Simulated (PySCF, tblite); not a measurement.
A complex of hydrogen bromide and acetonitrile

A gas-phase complex of hydrogen bromide and acetonitrile; neutral, singlet. The structure comes from a short search (6 tight-binding starts) and was relaxed by PBE0-D3(BJ)/def2-TZVPD; another way of binding may lie lower. No frequency run checks that it is a minimum.

```tsv
part	name	SMILES	atoms	charge	multiplicity
1	hydrogen bromide	Br	1–2	0	1
2	acetonitrile	CC#N	3–8	0	1
```

| atom | part | x (Å) | y (Å) | z (Å) |
| --- | --- | --- | --- | --- |
| Br1 | 1 | -0.183 | 0.307 | 1.090 |
| H2 | 1 | -0.092 | 0.133 | -0.339 |
| C3 | 2 | 0.234 | -0.403 | -4.834 |
| C4 | 2 | 0.126 | -0.234 | -3.401 |
| N5 | 2 | 0.039 | -0.100 | -2.266 |
| H6 | 2 | -0.311 | -1.296 | -5.145 |
| H7 | 2 | -0.186 | 0.465 | -5.343 |
| H8 | 2 | 1.282 | -0.510 | -5.117 |

```json
{"contact": "H2···N5", "kind (by geometry)": "hydrogen bond", "distance (Å)": "1.946", "angle (°)": "180"}
```

Interaction energies are complex less parts, with the parts frozen as they stand in it; counterpoise-corrected, in kcal/mol (PySCF).

Task: Give the interaction energy at each level run.

Result: 
```
                  level  interaction  superposition error removed
wB97M-D3(BJ)/def2-TZVPD        -4.78                        -0.15
 PBE0-D3(BJ)/def2-TZVPD        -5.79                        -0.16
```

Task: What holds them together? Decompose the wB97M-D3(BJ)/def2-TZVPD energy: frozen parts, their antisymmetrised product, then relaxation.

Result: electrostatic -9.6, Pauli repulsion +11.4, orbital relaxation -5.8, dispersion correction -0.8 kcal/mol, which sum to the value before the counterpoise correction; the Pauli term holds the exchange-correlation of the frozen density too. Of the attraction, 59 % is electrostatic, 36 % is orbital relaxation, 5 % is dispersion correction.

The parts were also relaxed and run alone, at the levels used for the complex: shieldings by PBE0/pcSseg-2; core levels by delta-SCF with SCAN, pcX-2 on the ionised atom and pcseg-1 elsewhere, spin-free X2C.

Task: How do these values change when the complex forms?

Result: 
| property | alone | in the complex | change |
| --- | --- | --- | --- |
| Br1–H2 bond (Å) | 1.421 | 1.442 | +0.021 |
| shielding of H2 (ppm) | 30.90 | 26.39 | -4.50 |
| shielding of N5 (ppm) | -34.6 | -19.0 | +15.6 |
| shielding of Br1 (ppm) | 2594.7 | 2652.8 | +58.2 |
| C3 1s core level (eV) | 292.76 | 293.18 | +0.42 |
| C4 1s core level (eV) | 292.62 | 293.16 | +0.54 |
| N5 1s core level (eV) | 405.32 | 405.85 | +0.53 |

The core-hole states of C4, N5 are spin-contaminated (⟨S²⟩ 0.85, 0.81 against 0.75 for a pure doublet), so those values and differences from them are less sure.

Shieldings and excitations lack spin-orbit coupling, which matters at and next to atoms heavier than Zn.
